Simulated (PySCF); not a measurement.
# C₃H₄F₂: NMR shifts at several levels of theory, part 2 of 2

PySCF 2.14.0. Atoms count from 0.

### Step 9. Shielding tensors: wB97X-D/pcSseg-2

What the job is given:

```
{"job": {"kind": "nmr", "xc": "wB97X-D", "basis": "pcSseg-2", "pop": false}, "charge": 0, "multiplicity": 1}
C      1.372084     0.294892    -0.022027
C      0.116753     0.401486     0.404706
C     -1.009734    -0.424768    -0.126756
F     -2.033137     0.379419    -0.502925
F     -0.626962    -1.146273    -1.202322
H      1.639566    -0.415679    -0.808371
H      2.167749     0.914934     0.397486
H     -0.165713     1.107507     1.192638
H     -1.402493    -1.129535     0.630747
```

Method: GIAO wB97X-D/pcSseg-2 NMR shielding, non-relativistic, gas phase.

What it wrote:

```text
coarse grid: 7912 points
cycle   1  E = -316.3202067288  dE =  6.551e-01  |g| = 7.595e-01  |ddm| = 1.951e+00
cycle   2  E = -316.3067734213  dE =  1.343e-02  |g| = 8.851e-01  |ddm| = 6.669e-01
cycle   3  E = -316.4179802851  dE = -1.112e-01  |g| = 5.237e-02  |ddm| = 3.351e-01
cycle   4  E = -316.4184351608  dE = -4.549e-04  |g| = 2.349e-02  |ddm| = 4.341e-02
cycle   5  E = -316.4185571809  dE = -1.220e-04  |g| = 5.813e-03  |ddm| = 2.128e-02
cycle   6  E = -316.4185648587  dE = -7.678e-06  |g| = 1.961e-03  |ddm| = 5.312e-03
final grid: 78320 points
cycle   7  E = -316.4199765733  dE = -1.895e-04  |g| = 1.004e-02  |ddm| = 4.203e-02
cycle   8  E = -316.4199740238  dE =  2.549e-06  |g| = 1.127e-02  |ddm| = 8.554e-03
cycle   9  E = -316.4199910818  dE = -1.706e-05  |g| = 5.088e-04  |ddm| = 4.187e-03
cycle  10  E = -316.4199911255  dE = -4.371e-08  |g| = 3.413e-04  |ddm| = 6.039e-04
cycle  11  E = -316.4199911524  dE = -2.688e-08  |g| = 6.176e-05  |ddm| = 2.286e-04
cycle  12  E = -316.4199911534  dE = -1.047e-09  |g| = 2.616e-05  |ddm| = 7.256e-05
cycle  13  E = -316.4199911537  dE = -2.416e-10  |g| = 6.308e-06  |ddm| = 3.445e-05
converged SCF energy = -316.4199911537

GIAO shielding tensors (ppm)
atom      isotropic    diamagn.    paramagn.     s11        s22        s33       span
  0 C       52.550     253.125    -200.575    -71.597     54.477    174.769    246.366
  1 C       38.439     256.686    -218.248    -85.760     58.327    142.750    228.510
  2 C       65.400     235.639    -170.239     44.864     65.217     86.120     41.256
  3 F      307.178     466.658    -159.480    202.871    338.601    380.060    177.189
  4 F      327.549     469.249    -141.700    232.083    340.807    409.758    177.675
  5 H       25.273      30.822      -5.549     21.942     24.251     29.626      7.684
  6 H       25.596      29.709      -4.113     23.127     25.127     28.536      5.409
  7 H       25.186      30.930      -5.743     23.133     24.728     27.698      4.565
  8 H       25.267      27.982      -2.715     22.729     24.562     28.510      5.781
```

Wall time 26 s (1 thread of Arm Neoverse V1, shared host); peak memory 0.87 GiB.

In short: δ C1 146.0, C0 131.9, C2 119.0, F3 -130.9, H7 6.17, H8 6.09 ppm (means over like atoms).

### Step 10. NMR shieldings: LC-wPBE/pcSseg-2

The job, as its differences from that of step 9:

```diff
@@ -1,2 +1,2 @@
-{"job": {"kind": "nmr", "xc": "wB97X-D", "basis": "pcSseg-2", "pop": false}, "charge": 0, "multiplicity": 1}
+{"job": {"kind": "nmr", "xc": "LC-wPBE", "basis": "pcSseg-2", "pop": false}, "charge": 0, "multiplicity": 1}
 C      1.372084     0.294892    -0.022027
```

Method: GIAO LC-wPBE/pcSseg-2 NMR shielding, non-relativistic, gas phase.

What it wrote:

```text
coarse grid: 7912 points
cycle   1  E = -316.2212746120  dE =  7.166e-01  |g| = 7.822e-01  |ddm| = 1.932e+00
cycle   2  E = -316.2254841095  dE = -4.209e-03  |g| = 8.625e-01  |ddm| = 6.535e-01
cycle   3  E = -316.3282993753  dE = -1.028e-01  |g| = 5.472e-02  |ddm| = 3.086e-01
cycle   4  E = -316.3288375520  dE = -5.382e-04  |g| = 2.163e-02  |ddm| = 4.337e-02
cycle   5  E = -316.3289447897  dE = -1.072e-04  |g| = 4.847e-03  |ddm| = 2.120e-02
cycle   6  E = -316.3289507768  dE = -5.987e-06  |g| = 1.525e-03  |ddm| = 4.894e-03
final grid: 78320 points
cycle   7  E = -316.3317729974  dE = -1.357e-04  |g| = 1.002e-02  |ddm| = 3.532e-02
cycle   8  E = -316.3317717627  dE =  1.235e-06  |g| = 1.115e-02  |ddm| = 7.776e-03
cycle   9  E = -316.3317882034  dE = -1.644e-05  |g| = 4.098e-04  |ddm| = 3.757e-03
cycle  10  E = -316.3317882397  dE = -3.631e-08  |g| = 2.159e-04  |ddm| = 5.413e-04
cycle  11  E = -316.3317882510  dE = -1.126e-08  |g| = 4.490e-05  |ddm| = 1.466e-04
cycle  12  E = -316.3317882515  dE = -5.591e-10  |g| = 2.115e-05  |ddm| = 4.842e-05
converged SCF energy = -316.3317882515

GIAO shielding tensors (ppm)
atom      isotropic    diamagn.    paramagn.     s11        s22        s33       span
  0 C       51.236     252.429    -201.193    -79.672     54.172    179.209    258.880
  1 C       38.646     255.942    -217.296    -91.315     60.453    146.799    238.114
  2 C       66.922     234.811    -167.890     45.489     66.125     89.152     43.662
  3 F      312.954     466.202    -153.248    208.957    340.101    389.804    180.848
  4 F      331.291     469.070    -137.779    236.313    341.462    416.098    179.785
  5 H       25.104      30.827      -5.723     21.634     24.075     29.602      7.967
  6 H       25.417      29.858      -4.440     22.824     24.967     28.461      5.637
  7 H       25.059      30.956      -5.897     22.962     24.559     27.657      4.694
  8 H       25.225      28.211      -2.986     22.578     24.524     28.572      5.994
```

Run time: 33 s. Hardware: 1 thread of Arm Neoverse V1, shared host; peak memory 0.93 GiB.

This run: δ C1 149.7, C0 137.1, C2 121.4, F3 -118.5, H7 6.26, H5 6.21 ppm (means over like atoms).

### Step 11. Nuclear shieldings: PBE0/STO-3G

The job, as its differences from that of step 10:

```diff
@@ -1,2 +1,2 @@
-{"job": {"kind": "nmr", "xc": "LC-wPBE", "basis": "pcSseg-2", "pop": false}, "charge": 0, "multiplicity": 1}
+{"job": {"kind": "nmr", "xc": "PBE0", "basis": "STO-3G", "pop": true}, "charge": 0, "multiplicity": 1}
 C      1.372084     0.294892    -0.022027
```

Method: GIAO PBE0/STO-3G NMR shielding, non-relativistic, gas phase.

What it wrote:

```text
coarse grid: 7912 points
cycle   1  E = -311.6767451076  dE =  6.938e-01  |g| = 5.545e-01  |ddm| = 3.807e+00
cycle   2  E = -311.6899675189  dE = -1.322e-02  |g| = 5.724e-01  |ddm| = 1.457e+00
cycle   3  E = -311.7816744264  dE = -9.171e-02  |g| = 7.092e-02  |ddm| = 7.155e-01
cycle   4  E = -311.7829631510  dE = -1.289e-03  |g| = 3.024e-02  |ddm| = 1.164e-01
cycle   5  E = -311.7832393083  dE = -2.762e-04  |g| = 3.377e-03  |ddm| = 3.841e-02
cycle   6  E = -311.7832432490  dE = -3.941e-06  |g| = 5.029e-04  |ddm| = 5.641e-03
final grid: 78320 points
cycle   7  E = -311.7512431544  dE = -6.491e-06  |g| = 3.114e-03  |ddm| = 1.084e-02
cycle   8  E = -311.7512437415  dE = -5.871e-07  |g| = 2.843e-03  |ddm| = 7.503e-03
cycle   9  E = -311.7512460814  dE = -2.340e-06  |g| = 4.904e-04  |ddm| = 3.704e-03
cycle  10  E = -311.7512461533  dE = -7.197e-08  |g| = 8.577e-05  |ddm| = 6.433e-04
cycle  11  E = -311.7512461556  dE = -2.273e-09  |g| = 1.238e-05  |ddm| = 1.206e-04
cycle  12  E = -311.7512461557  dE = -5.667e-11  |g| = 1.778e-06  |ddm| = 2.299e-05
converged SCF energy = -311.7512461557

GIAO shielding tensors (ppm)
atom      isotropic    diamagn.    paramagn.     s11        s22        s33       span
  0 C      128.079     253.135    -125.056     34.771    130.928    218.538    183.767
  1 C      125.769     253.535    -127.766     36.240    132.073    208.995    172.755
  2 C      150.068     250.775    -100.707    116.250    155.628    178.325     62.075
  3 F      415.114     453.352     -38.238    372.820    402.694    469.828     97.008
  4 F      426.774     454.713     -27.939    375.907    422.014    482.400    106.492
  5 H       27.079      31.049      -3.970     24.098     25.321     31.817      7.720
  6 H       27.114      29.982      -2.868     24.526     26.096     30.721      6.195
  7 H       27.092      31.043      -3.951     24.972     27.633     28.672      3.701
  8 H       29.275      29.572      -0.297     26.388     26.611     34.824      8.436
```

Run time: 1.8 s. Hardware: 1 thread of Arm Neoverse V1, shared host; peak memory 0.3 GiB.

This run: δ C1 108.9, C0 106.6, C2 84.6, F3 -116.5, H5 5.53, H7 5.51 ppm (means over like atoms).

### Step 12. NMR shieldings: PBE0/6-31G

The job, as its differences from that of step 11:

```diff
@@ -1,2 +1,2 @@
-{"job": {"kind": "nmr", "xc": "PBE0", "basis": "STO-3G", "pop": true}, "charge": 0, "multiplicity": 1}
+{"job": {"kind": "nmr", "xc": "PBE0", "basis": "6-31G", "pop": true}, "charge": 0, "multiplicity": 1}
 C      1.372084     0.294892    -0.022027
```

Level: GIAO PBE0/6-31G NMR shielding, non-relativistic, gas phase.

What it wrote:

```text
coarse grid: 7912 points
cycle   1  E = -315.8875684733  dE =  6.620e-01  |g| = 6.842e-01  |ddm| = 2.712e+00
cycle   2  E = -315.8076596287  dE =  7.991e-02  |g| = 9.909e-01  |ddm| = 1.310e+00
cycle   3  E = -315.9799927075  dE = -1.723e-01  |g| = 6.755e-02  |ddm| = 7.702e-01
cycle   4  E = -315.9809977898  dE = -1.005e-03  |g| = 2.974e-02  |ddm| = 8.752e-02
cycle   5  E = -315.9812037252  dE = -2.059e-04  |g| = 1.063e-02  |ddm| = 3.180e-02
cycle   6  E = -315.9812334868  dE = -2.976e-05  |g| = 7.569e-04  |ddm| = 1.053e-02
cycle   7  E = -315.9812335893  dE = -1.025e-07  |g| = 3.924e-04  |ddm| = 1.082e-03
final grid: 78320 points
cycle   8  E = -315.9688306705  dE = -1.403e-05  |g| = 6.821e-03  |ddm| = 1.426e-02
cycle   9  E = -315.9688254512  dE =  5.219e-06  |g| = 8.964e-03  |ddm| = 1.355e-02
cycle  10  E = -315.9688408556  dE = -1.540e-05  |g| = 7.414e-04  |ddm| = 7.398e-03
cycle  11  E = -315.9688409779  dE = -1.223e-07  |g| = 1.426e-04  |ddm| = 7.045e-04
cycle  12  E = -315.9688409813  dE = -3.350e-09  |g| = 9.146e-05  |ddm| = 2.071e-04
cycle  13  E = -315.9688409835  dE = -2.204e-09  |g| = 1.172e-05  |ddm| = 8.537e-05
cycle  14  E = -315.9688409835  dE = -2.888e-11  |g| = 2.218e-06  |ddm| = 1.159e-05
converged SCF energy = -315.9688409835

GIAO shielding tensors (ppm)
atom      isotropic    diamagn.    paramagn.     s11        s22        s33       span
  0 C       79.435     256.676    -177.241    -27.483     76.807    188.982    216.465
  1 C       69.950     256.270    -186.320    -35.757     85.514    160.092    195.848
  2 C       87.709     238.899    -151.190     66.901     88.316    107.910     41.009
  3 F      319.364     471.549    -152.185    221.032    341.246    395.814    174.783
  4 F      338.331     474.394    -136.063    249.206    355.124    410.663    161.458
  5 H       26.260      30.410      -4.150     23.244     25.183     30.352      7.109
  6 H       26.687      29.237      -2.550     24.175     26.522     29.364      5.189
  7 H       26.379      29.453      -3.075     24.981     26.061     28.093      3.112
  8 H       26.355      27.291      -0.937     23.561     24.952     30.550      6.989
```

It took 3.3 s on 1 thread of Arm Neoverse V1, shared host; peak memory 0.34 GiB.

In short: δ C1 129.6, C0 120.1, C2 111.8, F3 -151.5, H5 6.35, H8 6.26 ppm (means over like atoms).

### Step 13. Run by run: NMR shifts

Shifts (ppm) of some atoms, chosen among heavy atoms and hydrogens apart, means over like atoms, with basis size and wall time:

```
               run     C1     C0     C2    H7    H8    H5      F3  functions   time
     PBE0/pcSseg-2  145.1  130.5  119.1  6.19  6.17  6.05  -137.5        236   24 s
 mPW1PW91/pcSseg-2  144.9  130.6  119.1  6.17  6.16  6.04  -136.9        236   19 s
     WP04/pcSseg-2  141.6  129.9  122.5  5.84  6.14  5.81  -134.9        236   20 s
    B97-2/pcSseg-2  141.8  127.4  118.0  6.13  6.17  5.99  -136.9        236   24 s
BHandHLYP/pcSseg-2  144.6  131.4  114.7  6.08  5.97  6.06  -123.5        236   20 s
CAM-B3LYP/pcSseg-2  147.7  132.7  120.6  6.17  6.17  6.07  -128.3        236   32 s
  wB97X-D/pcSseg-2  146.0  131.9  119.0  6.17  6.09  6.08  -130.9        236   26 s
  LC-wPBE/pcSseg-2  149.7  137.1  121.4  6.26  6.09  6.21  -118.5        236   33 s
       PBE0/STO-3G  108.9  106.6   84.6  5.51  3.33  5.53  -116.5         29  1.8 s
        PBE0/6-31G  129.6  120.1  111.8  6.23  6.26  6.35  -151.5         53  3.3 s
```

### Step 14. Outcome

What follows sums up all 2 parts.

| quantity | value |
| --- | --- |
| point group | C1 |
| rotational constants (main isotopes) | 9.00, 4.21, 3.12 GHz |
| 13C shifts against TMS (PBE0/pcSseg-2) | 145.1, 130.5, 119.1 ppm |
| 1H shifts against TMS (PBE0/pcSseg-2) | 6.19, 6.17, 6.05, 5.74 ppm |
| 19F shifts against CFCl3 (PBE0/pcSseg-2, means over atoms taken as alike) | -137.5 ppm |
| range of the shift of C1 | 108.9 to 149.7 ppm |
| property runs in this session | 10, of which 0 failed and 1 gave unsound results |

**Reading.** Single values in the summary come from the first run of each kind that ended normally (PBE0/pcSseg-2), which need not be the best level. The optimisation took 9 steps and gained 0.076 eV; among the close pairs (by a distance rule), C0–H5 changed most, from 1.056 to 1.093 Å. No frequency check was run at this level, so the end point may be a saddle. The most deshielded carbon is C1 (alkene CH), at 145.1 ppm: the olefinic region. H7 (hydrogen on an alkene CH) lies farthest downfield among hydrogen, at 6.19 ppm; attached to an sp2 carbon and in the plane of the double bond. At PBE0/pcSseg-2: The widest tensor belongs to C0: span 243 ppm, with a paramagnetic part of -199 ppm. In ppm, C1 moves most: its shift spreads over 40.7 ppm, from 108.9 (PBE0/STO-3G) to 149.7 (LC-wPBE/pcSseg-2). A minimal basis is unusable for shieldings, so that end is no result.
